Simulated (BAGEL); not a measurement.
**C2H3ClFN (SMILES C/N=C(\F)Cl): HF/6-31G(d) (density fitting with qzvpp-jkfit, spherical functions)**

What is the vertical ionisation energy of C2H3ClFN at HF/6-31G* (density fitting with qzvpp-jkfit, spherical functions)? 

Program for the calculation: BAGEL 1.2.2.

**1. The structure to begin with**

C2H3ClFN has 8 atoms, charge 0, and is taken as a singlet. SMILES: `C/N=C(\F)Cl`. Geometry: relaxed at PBE0-D4/def2-TZVP.

Bond lengths: C1–N2 1.443 Å, N2–C3 1.234 Å, C3–F4 1.335 Å, C3–Cl5 1.711 Å, C1–H6 1.092 Å, C1–H7 1.093 Å, C1–H8 1.092 Å. Angles: C1–N2–C3 121.1°, N2–C3–F4 126.1°, N2–C3–Cl5 123.8°, F4–C3–Cl5 110.2°, N2–C1–H6 108.4°, N2–C1–H7 114.4°, N2–C1–H8 108.4°, H6–C1–H7 109.2°, H6–C1–H8 107.0°, H7–C1–H8 109.2°.

**2. A single-point energy at HF/6-31G(d) (density fitting with qzvpp-jkfit, spherical functions)**

hf.json

```json
{ "bagel": [

{
  "title": "molecule",
  "basis": "6-31gs.json",
  "df_basis": "qzvpp-jkfit",
  "angstrom": true,
  "geometry": [
    { "atom": "C", "xyz": [   -1.051700,    0.314700,    0.018100 ] },
    { "atom": "N", "xyz": [    0.334900,    0.581400,   -0.279000 ] },
    { "atom": "C", "xyz": [    1.206400,   -0.268200,   -0.073800 ] },
    { "atom": "F", "xyz": [    1.010700,   -1.491400,    0.425000 ] },
    { "atom": "Cl", "xyz": [    2.867500,   -0.023900,   -0.400900 ] },
    { "atom": "H", "xyz": [   -1.403400,    1.068500,    0.725600 ] },
    { "atom": "H", "xyz": [   -1.241300,   -0.680200,    0.428300 ] },
    { "atom": "H", "xyz": [   -1.630900,    0.442100,   -0.898900 ] }
  ]
},
{
  "title": "hf",
  "charge": 0
},
{
  "title": "print",
  "file": "orbitals.molden",
  "orbitals": true
}

]}
```

The basis set 6-31G* is read from a file made from the Basis Set Exchange's data (not shown).

Command:

```sh
$ BAGEL_NUM_THREADS=1 BAGEL hf.json > hf.out
```

The program printed:

```text
* using 1 threads per process

  ===============================================================
  ===============================================================

  *** Geometry ***

  { "atom" : "C", "xyz" : [     -1.987425,      0.594697,      0.034204 ] },
  { "atom" : "N", "xyz" : [      0.632869,      1.098687,     -0.527234 ] },
  { "atom" : "C", "xyz" : [      2.279766,     -0.506825,     -0.139462 ] },
  { "atom" : "F", "xyz" : [      1.909946,     -2.818338,      0.803134 ] },
  { "atom" : "Cl", "xyz" : [      5.418790,     -0.045164,     -0.757591 ] },
  { "atom" : "H", "xyz" : [     -2.652042,      2.019172,      1.371185 ] },
  { "atom" : "H", "xyz" : [     -2.345717,     -1.285392,      0.809370 ] },
  { "atom" : "H", "xyz" : [     -3.081954,      0.835448,     -1.698675 ] },

  Number of auxiliary basis functions:      486

  Since a DF basis is specified, we compute 2- and 3-index integrals:
    o Being stored without compression. Storage requirement is 0.025 GB

  Number of basis functions:       80
  Number of electrons      :       48

    * METHOD: MOLECULE                             0.24

  *** RHF ***

  === Nuclear Repulsion ===
   218.5270225841

      * DIIS with orbital gradients will be used.

  === RHF iteration (6-31gs.json) ===
      0       -690.61134706          0.02074045           0.08
      1       -690.73440056          0.01488591           0.08
      2       -690.81404849          0.00178634           0.08
      3       -690.81681716          0.00075456           0.07
      4       -690.81719457          0.00025101           0.06
      5       -690.81728474          0.00011540           0.06
      6       -690.81729817          0.00004215           0.08
      7       -690.81730015          0.00001074           0.08
      8       -690.81730027          0.00000327           0.08
      9       -690.81730028          0.00000170           0.08
     10       -690.81730028          0.00000049           0.08
     11       -690.81730028          0.00000015           0.08
     12       -690.81730028          0.00000006           0.08
     13       -690.81730028          0.00000002           0.08
     14       -690.81730028          0.00000001           0.08
    * SCF iteration converged.

    * Permanent dipole moment:
           (    0.563064,     0.154572,    -0.138475) a.u.

    * METHOD: HF                                   1.34

    * METHOD: PRINT                                0.01

  ===============================================================
```

Run time: 1.8 s. Hardware: 1 thread of Arm Neoverse V2, shared host; peak memory 0.11 GiB.

**3. The doublet cation, same level**

input.json

```json
{ "bagel" : [

{
  "title" : "molecule",
  "basis" : "6-31gs.json",
  "df_basis" : "qzvpp-jkfit",
  "angstrom" : true,
  "geometry" : [
    { "atom" : "C", "xyz" : [   -1.051700,    0.314700,    0.018100 ] },
    { "atom" : "N", "xyz" : [    0.334900,    0.581400,   -0.279000 ] },
    { "atom" : "C", "xyz" : [    1.206400,   -0.268200,   -0.073800 ] },
    { "atom" : "F", "xyz" : [    1.010700,   -1.491400,    0.425000 ] },
    { "atom" : "Cl", "xyz" : [    2.867500,   -0.023900,   -0.400900 ] },
    { "atom" : "H", "xyz" : [   -1.403400,    1.068500,    0.725600 ] },
    { "atom" : "H", "xyz" : [   -1.241300,   -0.680200,    0.428300 ] },
    { "atom" : "H", "xyz" : [   -1.630900,    0.442100,   -0.898900 ] }
  ]
},
{ "title" : "uhf", "charge" : 1, "nopen" : 1 },
{ "title" : "print", "file" : "orbitals.molden", "orbitals" : true }

]}
```

The basis set 6-31G* is read from a file made from the Basis Set Exchange's data (not shown).

Command:

```sh
$ BAGEL_NUM_THREADS=1 BAGEL input.json > input.out
```

The program printed:

```text
* using 1 threads per process

  ===============================================================
  ===============================================================

  *** Geometry ***

  { "atom" : "C", "xyz" : [     -1.987425,      0.594697,      0.034204 ] },
  { "atom" : "N", "xyz" : [      0.632869,      1.098687,     -0.527234 ] },
  { "atom" : "C", "xyz" : [      2.279766,     -0.506825,     -0.139462 ] },
  { "atom" : "F", "xyz" : [      1.909946,     -2.818338,      0.803134 ] },
  { "atom" : "Cl", "xyz" : [      5.418790,     -0.045164,     -0.757591 ] },
  { "atom" : "H", "xyz" : [     -2.652042,      2.019172,      1.371185 ] },
  { "atom" : "H", "xyz" : [     -2.345717,     -1.285392,      0.809370 ] },
  { "atom" : "H", "xyz" : [     -3.081954,      0.835448,     -1.698675 ] },

  Number of auxiliary basis functions:      486

  Since a DF basis is specified, we compute 2- and 3-index integrals:
    o Being stored without compression. Storage requirement is 0.025 GB

  Number of basis functions:       80
  Number of electrons      :       48

    * METHOD: MOLECULE                             0.21

  *** Open-shell HF ***

  === Nuclear Repulsion ===
   218.5270225841

      * DIIS with orbital gradients will be used.

  === UHF iteration (6-31gs.json) ===
      0       -690.23616409          0.03958255           0.16
      1       -690.37030732          0.02565540           0.16
      2       -690.41350599          0.01660459           0.16
      3       -690.44058940          0.00207067           0.16
      4       -690.44332643          0.00120191           0.14
      5       -690.44413648          0.00053039           0.12
      6       -690.44442593          0.00015581           0.15
      7       -690.44446211          0.00009585           0.16
      8       -690.44448044          0.00006202           0.16
      9       -690.44449081          0.00004950           0.16
     10       -690.44449697          0.00003294           0.16
     11       -690.44450127          0.00002030           0.16
     12       -690.44450249          0.00001182           0.13
     13       -690.44450296          0.00000716           0.13
     14       -690.44450307          0.00000371           0.16
     15       -690.44450310          0.00000182           0.16
     16       -690.44450310          0.00000118           0.16
     17       -690.44450311          0.00000060           0.16
     18       -690.44450311          0.00000044           0.16
     19       -690.44450311          0.00000042           0.15
     20       -690.44450311          0.00000042           0.12
     21       -690.44450311          0.00000041           0.15
     22       -690.44450311          0.00000039           0.16
     23       -690.44450311          0.00000030           0.16
     24       -690.44450311          0.00000018           0.16
     25       -690.44450311          0.00000009           0.16
     26       -690.44450311          0.00000006           0.16
     27       -690.44450311          0.00000004           0.13
     28       -690.44450311          0.00000002           0.13
     29       -690.44450311          0.00000001           0.16
     30       -690.44450311          0.00000001           0.16
    * SCF iteration converged.

    * S^2 (UHF) is 0.7682

    * Permanent dipole moment:
           (    0.981128,    -0.327254,    -0.011418) a.u.

    * METHOD: UHF                                  4.84

    * METHOD: PRINT                                0.01

  ===============================================================
```

Wall time 5.4 s (1 thread of Arm Neoverse V2, shared host); peak memory 0.11 GiB.

**4. What came out**

At HF/6-31G* (density fitting with qzvpp-jkfit, spherical functions):

| quantity | value |
| --- | --- |
| singlet C2H3ClFN: total energy | -690.81730 Eh |
| singlet C2H3ClFN: dipole moment | 1.53 D |
| singlet C2H3ClFN: HOMO energy | -11.42 eV |
| singlet C2H3ClFN: LUMO energy | 4.55 eV |
| singlet C2H3ClFN: HOMO–LUMO gap | 15.97 eV |
| doublet cation: total energy | -690.44450 Eh |
| doublet cation: ⟨S²⟩ | 0.768 |
| vertical ionisation energy (to the doublet cation) | 10.144 eV |

Removing an electron at fixed nuclei costs 10.14 eV (234 kcal/mol). −ε(HOMO) before ionisation, 11.42 eV, is 1.27 eV above this ionisation energy.
